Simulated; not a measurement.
# Nudged elastic band run: CH$_{5}$FSi

The input (input.yaml):

```yaml
crystal:
  periodic: [false, false, false]
  atoms:
    - { symbol: Si, position_ang: [0.188033, 0.003991, 0.372298] }
    - { symbol: H, position_ang: [-0.239217, -0.298055, 1.76721] }
    - { symbol: C, position_ang: [2.040987, 0.016824, 0.196132] }
    - { symbol: H, position_ang: [2.476115, -0.942924, 0.511931] }
    - { symbol: H, position_ang: [2.340859, 0.210289, -0.844089] }
    - { symbol: H, position_ang: [2.469697, 0.809848, 0.82772] }
    - { symbol: H, position_ang: [-0.423892, 1.280859, -0.091001] }
    - { symbol: F, position_ang: [-0.43338, -1.186833, -0.578704] }
basis:
  gaussian: { orbitals: def2-SVPD }
hamiltonian:
  xc: pbe0
neb:
  order_check: false
  images: 5
  f_tol: 0.05
  max_iterations: 60
  final_atoms:
    - { symbol: Si, position_ang: [-0.98163873, -0.04034968, 0.3405804] }
    - { symbol: H, position_ang: [1.25669307, 0.01637526, 1.29135028] }
    - { symbol: C, position_ang: [2.14137557, 0.0169682, 0.62680306] }
    - { symbol: H, position_ang: [2.43971981, -1.02158093, 0.44412873] }
    - { symbol: H, position_ang: [1.92059281, 0.51244656, -0.32626533] }
    - { symbol: H, position_ang: [2.94058455, 0.55971685, 1.1463176] }
    - { symbol: H, position_ang: [-0.62090353, 1.11131591, -0.62008678] }
    - { symbol: F, position_ang: [-0.67722156, -1.26089317, -0.74133095] }
  initial_path:
    images:
      - { positions_ang: [[0.188033, 0.003991, 0.372298], [-0.239217, -0.298055, 1.76721], [2.040987, 0.016824, 0.196132], [2.476115, -0.942924, 0.511931], [2.340859, 0.210289, -0.844089], [2.469697, 0.809848, 0.82772], [-0.423892, 1.280859, -0.091001], [-0.43338, -1.186833, -0.578704]] }
      - { positions_ang: [[0.12424037, -0.00125592, 0.25254668], [0.11058288, -0.19875117, 1.66479441], [2.02927706, 0.01475922, 0.30100961], [2.43842598, -0.97268276, 0.46808774], [2.239462, 0.3190566, -0.71813852], [2.53357632, 0.71916843, 0.96350068], [-0.51914068, 1.24431587, -0.21634206], [-0.53722193, -1.23061126, -0.55396154]] }
      - { positions_ang: [[0.06044775, -0.00650284, 0.13279535], [0.46038277, -0.09944734, 1.56237883], [2.01756712, 0.01269444, 0.40588723], [2.40073696, -1.00244153, 0.42424448], [2.138065, 0.42782419, -0.59218805], [2.59745565, 0.62848886, 1.09928136], [-0.61438936, 1.20777273, -0.34168312], [-0.64106387, -1.27438952, -0.52921907]] }
      - { positions_ang: [[-0.00334488, -0.01174976, 0.01304403], [0.81018265, -0.00014351, 1.45996324], [2.00585718, 0.01062966, 0.51076484], [2.36304793, -1.03220029, 0.38040122], [2.036668, 0.53659179, -0.46623757], [2.66133497, 0.53780929, 1.23506204], [-0.70963805, 1.1712296, -0.46702418], [-0.7449058, -1.31816777, -0.50447661]] }
      - { positions_ang: [[-0.32944283, -0.02128307, 0.12222282], [0.95901946, 0.00536274, 1.40375892], [2.05102998, 0.01274251, 0.54944425], [2.38860523, -1.0286605, 0.40164372], [1.99797627, 0.52854338, -0.41958016], [2.75441816, 0.54511181, 1.20548056], [-0.68005987, 1.15125837, -0.51804505], [-0.72234439, -1.29907624, -0.58342806]] }
      - { positions_ang: [[-0.65554078, -0.03081637, 0.23140161], [1.10785626, 0.010869, 1.3475546], [2.09620278, 0.01485535, 0.58812365], [2.41416252, -1.02512071, 0.42288622], [1.95928454, 0.52049497, -0.37292274], [2.84750136, 0.55241433, 1.17589908], [-0.6504817, 1.13128714, -0.56906591], [-0.69978297, -1.2799847, -0.6623795]] }
      - { positions_ang: [[-0.98163873, -0.04034968, 0.3405804], [1.25669307, 0.01637526, 1.29135028], [2.14137557, 0.0169682, 0.62680306], [2.43971981, -1.02158093, 0.44412873], [1.92059281, 0.51244656, -0.32626533], [2.94058455, 0.55971685, 1.1463176], [-0.62090353, 1.11131591, -0.62008678], [-0.67722156, -1.26089317, -0.74133095]] }
```

Run as:

```bash
$ dft run input.yaml --threads 2 --pin off --max-ram 3072MiB --backend cpu --events-out ev --progress --plain --runs-dir out
```

Output, in part (warnings, iteration lines, the closing report on the highest movable image, with atoms numbered from 0):

```
NEB end point (image 0): max|allowed force component| = 2.167e-2 eV/Å (the criterion of neb.relax_end_points is 1.000e-2)
NEB end point (image 6): max|allowed force component| = 1.446e-2 eV/Å (the criterion of neb.relax_end_points is 1.000e-2)
NEB iter   1: max|band force component| = 7.374e0 eV/Å  barrier→ = 5.0586 eV  barrier← = 3.0058 eV  Δτ_max = 0.2000 Å  (179 SCF iters)
NEB iter   2: max|band force component| = 4.055e0 eV/Å  barrier→ = 3.8286 eV  barrier← = 1.7758 eV  Δτ_max = 0.2000 Å  (168 SCF iters)
NEB iter   3: max|band force component| = 1.653e0 eV/Å  barrier→ = 3.2489 eV  barrier← = 1.1961 eV  Δτ_max = 0.1318 Å  (150 SCF iters)
NEB iter   4: max|band force component| = 1.136e0 eV/Å  barrier→ = 2.9938 eV  barrier← = 0.9409 eV  Δτ_max = 0.0548 Å  (143 SCF iters)
NEB iter   5: max|band force component| = 1.515e0 eV/Å  barrier→ = 2.9434 eV  barrier← = 0.8905 eV  CI = image 4  Δτ_max = 0.1563 Å  (141 SCF iters)
NEB iter   6: max|band force component| = 2.134e0 eV/Å  barrier→ = 3.4570 eV  barrier← = 1.4042 eV  CI = image 4  Δτ_max = 0.1330 Å  (149 SCF iters)
NEB iter   7: max|band force component| = 7.764e-1 eV/Å  barrier→ = 3.3268 eV  barrier← = 1.2739 eV  CI = image 4  Δτ_max = 0.0613 Å  (140 SCF iters)
NEB iter   8: max|band force component| = 1.421e-1 eV/Å  barrier→ = 3.3679 eV  barrier← = 1.3150 eV  CI = image 4  Δτ_max = 0.0296 Å  (142 SCF iters)
NEB iter   9: max|band force component| = 9.735e-2 eV/Å  barrier→ = 3.3636 eV  barrier← = 1.3107 eV  CI = image 4  Δτ_max = 0.0814 Å  (134 SCF iters)
NEB iter  10: max|band force component| = 1.133e-1 eV/Å  barrier→ = 3.3603 eV  barrier← = 1.3075 eV  CI = image 4  Δτ_max = 0.0410 Å  (138 SCF iters)
NEB iter  11: max|band force component| = 1.108e-1 eV/Å  barrier→ = 3.3563 eV  barrier← = 1.3035 eV  CI = image 4  Δτ_max = 0.0409 Å  (137 SCF iters)
NEB iter  12: max|band force component| = 1.091e-1 eV/Å  barrier→ = 3.3522 eV  barrier← = 1.2993 eV  CI = image 4  Δτ_max = 0.0821 Å  (139 SCF iters)
NEB iter  13: max|band force component| = 1.166e-1 eV/Å  barrier→ = 3.3423 eV  barrier← = 1.2895 eV  CI = image 4  Δτ_max = 0.0821 Å  (138 SCF iters)
NEB iter  14: max|band force component| = 1.642e-1 eV/Å  barrier→ = 3.3319 eV  barrier← = 1.2791 eV  CI = image 4  Δτ_max = 0.0820 Å  (137 SCF iters)
NEB iter  15: max|band force component| = 2.259e-1 eV/Å  barrier→ = 3.3215 eV  barrier← = 1.2687 eV  CI = image 4  Δτ_max = 0.0819 Å  (137 SCF iters)
NEB iter  16: max|band force component| = 2.880e-1 eV/Å  barrier→ = 3.3121 eV  barrier← = 1.2592 eV  CI = image 4  Δτ_max = 0.1629 Å  (139 SCF iters)
NEB iter  17: max|band force component| = 3.745e-1 eV/Å  barrier→ = 3.2999 eV  barrier← = 1.2471 eV  CI = image 4  Δτ_max = 0.1133 Å  (140 SCF iters)
NEB iter  18: max|band force component| = 1.671e-1 eV/Å  barrier→ = 3.2974 eV  barrier← = 1.2445 eV  CI = image 4  Δτ_max = 0.0271 Å  (138 SCF iters)
NEB iter  19: max|band force component| = 1.028e-1 eV/Å  barrier→ = 3.2968 eV  barrier← = 1.2440 eV  CI = image 4  Δτ_max = 0.0219 Å  (138 SCF iters)
NEB iter  20: max|band force component| = 4.238e-2 eV/Å  barrier→ = 3.2964 eV  barrier← = 1.2436 eV  CI = image 4  Δτ_max = 0.0000 Å  (271 SCF iters)
Total energy: -11699.02482317 eV, -429.9312323678 hartree
Atom 0 at    -0.292886     0.053888     0.397514 Å, force    -0.011544     0.000959     0.011527 eV/Å
Atom 1 at     0.766580     0.335330     1.434953 Å, force     0.017361    -0.020556    -0.046092 eV/Å
Atom 2 at     1.897610     0.097883     0.363511 Å, force     0.022524     0.016600     0.031332 eV/Å
Atom 3 at     1.981581    -0.735878    -0.347910 Å, force    -0.021774    -0.004127    -0.000918 eV/Å
Atom 4 at     2.233919     1.046320    -0.070971 Å, force    -0.001322     0.001123     0.001563 eV/Å
Atom 5 at     2.487115    -0.146195     1.257460 Å, force    -0.004573     0.005188     0.003496 eV/Å
Atom 6 at    -0.232285     0.795518    -0.889818 Å, force    -0.000938    -0.004205    -0.001200 eV/Å
Atom 7 at    -0.422433    -1.552867     0.016758 Å, force     0.000266     0.005017     0.000292 eV/Å
Dipole moment:     0.331788     0.294415     0.014168 e Å
```

It converged. A structure lower than the last end lies on the path between it and the top, so the climb from that side starts below the end, which may itself be a saddle point or a shallow side well. Neighbouring images differ by up to 2.7 eV, so the band resolves the path poorly. A vibrational analysis at the climbing image gives one clearly imaginary mode, 1281i cm⁻¹: a first-order saddle point. The orbitals stay closed-shell, which can raise the energy where a bond breaks towards radicals; this wasn't checked here.

Final band (atoms are numbered from 1 in the order of the input):

```json
{"image": "0", "path coordinate (Å)": "0.00", "energy (kJ/mol)": "0.0", "Si1–H2 (Å)": "1.49", "Si1–C3 (Å)": "1.86", "H2–C3 (Å)": "2.79"}
{"image": "1", "path coordinate (Å)": "0.85", "energy (kJ/mol)": "3.5", "Si1–H2 (Å)": "1.49", "Si1–C3 (Å)": "1.87", "H2–C3 (Å)": "2.79"}
{"image": "2", "path coordinate (Å)": "1.70", "energy (kJ/mol)": "5.6", "Si1–H2 (Å)": "1.49", "Si1–C3 (Å)": "1.87", "H2–C3 (Å)": "2.81"}
{"image": "3", "path coordinate (Å)": "2.55", "energy (kJ/mol)": "58.8", "Si1–H2 (Å)": "1.46", "Si1–C3 (Å)": "1.85", "H2–C3 (Å)": "2.33"}
{"image": "4", "path coordinate (Å)": "3.40", "energy (kJ/mol)": "318.1", "Si1–H2 (Å)": "1.51", "Si1–C3 (Å)": "2.19", "H2–C3 (Å)": "1.58"}
{"image": "5", "path coordinate (Å)": "4.68", "energy (kJ/mol)": "197.5", "Si1–H2 (Å)": "2.42", "Si1–C3 (Å)": "3.14", "H2–C3 (Å)": "1.11"}
{"image": "6", "path coordinate (Å)": "5.96", "energy (kJ/mol)": "198.1", "Si1–H2 (Å)": "2.43", "Si1–C3 (Å)": "3.14", "H2–C3 (Å)": "1.11"}
```

Run time: 3 min on 2 threads of Arm Neoverse V1, on a shared host, peak memory 0.18 GiB.
